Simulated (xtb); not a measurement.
xtb input:

```bash
xtb mol.xyz --gfn 2 --sp --chrg 1 --uhf 0
```
mol.xyz:
```
10

C      1.54226198     0.72996162     0.05913173
C      0.03147153     0.87647747     0.07696837
S     -0.75215962    -0.79176236    -0.15332890
H     -2.03095721    -0.51767938     0.19283843
H     -0.35906008     1.29008580     1.00363141
H     -0.34842124     1.44480575    -0.77233556
H      1.97076533     1.73043328     0.13310748
H      1.90704565     0.14971257     0.90670344
H      1.90018607     0.28177778    -0.86753168
H     -0.44740576    -1.34957244     1.04024839
```

Q: Which total energy does the run end on?

A: -10.62094 Eh (GFN2-xTB).
